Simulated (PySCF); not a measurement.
C4H7NO (charge -1 and doublet state).
Structure used (GFN2-xTB), in Å, numbered top down from 1:
```xyz
13
C4H7NO angstrom
C     -1.2967   -1.3774   -0.1154
C     -0.4208   -0.3145   -0.2928
C     -0.9117    1.0655   -0.6082
N      0.9389   -0.4869   -0.1917
C      1.9775    0.3971   -0.3256
O      3.1928    0.0441   -0.1933
H     -0.9384   -2.3669    0.1147
H     -2.3604   -1.2393   -0.1916
H     -0.5998    1.7863    0.1567
H     -0.5164    1.4218   -1.5667
H     -1.9993    1.0693   -0.6616
H      1.2392   -1.4294    0.0199
H      1.6907    1.4309   -0.5551
```

The hyperfine couplings belong to this conformer and change with its torsions.

Identity: `[CH](NC(C)=C)[O-]` [radical] (charge -1).

Computed, not measured: PySCF 2.14.0, UKS B3LYP, pcH-1 on C H N O, non-relativistic, mean-field spin-orbit, GIAO. GFN2-xTB frequencies show an imaginary mode (86i cm⁻¹), so this geometry is no minimum at that level. Whether the extra electron is bound in the gas phase wasn't checked; a finite basis holds it in any case. Couplings are sensitive to structure, and on GFN2-xTB geometries they can be far from those on DFT ones, by a factor of two or more for some ions and for spin on atoms past the first row. No stability test was run, so a lower SCF solution isn't excluded.

(1) Give the principal g shifts and their parts.

(2) How much does each term add to the isotropic shift?

(3) At 9.621 GHz, how far is the centre of the isotropic spectrum from where a free electron (g = 2.002319) resonates?

(4) In a frozen sample, at which fields do the three g values resonate at 9.5, 34, 94 and 263 GHz (hyperfine left aside), and which band first spreads them over more than twice a line width of 1.0 mT?

## Answers

(1) 
```json
{"Δg (ppm)": "relativistic mass correction", "1": "-183", "2": "-183", "3": "-183"}
{"Δg (ppm)": "gauge correction", "1": "-3", "2": "48", "3": "46"}
{"Δg (ppm)": "orbital Zeeman/spin–orbit", "1": "-7", "2": "1419", "3": "1952"}
{"Δg (ppm)": "total", "1": "-193", "2": "1284", "3": "1815"}
```

So g = 2.00213, 2.00360, 2.00413 and g_iso = 2.00329; the tensor is rhombic: the two nearest values differ by 26 % of g3 − g1. Axes: g3 points within 4° of the C1–H8 bond.

(2) The orbital-Zeeman/spin–orbit term 1121, the mass correction -183 and the gauge correction 30 ppm, for a total of 969 ppm. The orbital-Zeeman/spin–orbit term is the largest in size. The mass correction is the same along every axis, so the anisotropy comes from the other two: their spans along these axes are 51 (gauge) and 1959 ppm (orbital Zeeman/spin–orbit).

(3) B = hν/(g μB) with μB/h = 13.99624 MHz/mT gives 343.30 mT for the free electron and 343.14 mT at g_iso, 0.17 mT lower.

(4) 
| band | GHz | B(g3) mT | B(g2) mT | B(g1) mT | spread mT |
| --- | --- | --- | --- | --- | --- |
| X | 9.5 | 338.68 | 338.77 | 339.02 | 0.34 |
| Q | 34.0 | 1212.11 | 1212.43 | 1213.32 | 1.22 |
| W | 94.0 | 3351.12 | 3352.00 | 3354.48 | 3.36 |
| J | 263.0 | 9376.00 | 9378.48 | 9385.40 | 9.40 |

The spread grows in proportion to the frequency. W band is the first where it exceeds 2.0 mT.

The Mulliken spin populations are largest on C5 (+0.37), C1 (+0.36), O6 (+0.20) and C2 (+0.17). Four atoms exceed +0.15.

The HOMO–LUMO gaps are 2.27 eV among the α and 5.49 eV among the β orbitals.

Time: 31 s (grids of density and orbitals included); peak memory 0.85 GiB. Hardware: one thread of an AMD EPYC 7B13, shared host with 96 logical CPUs at a one-minute load of 43.
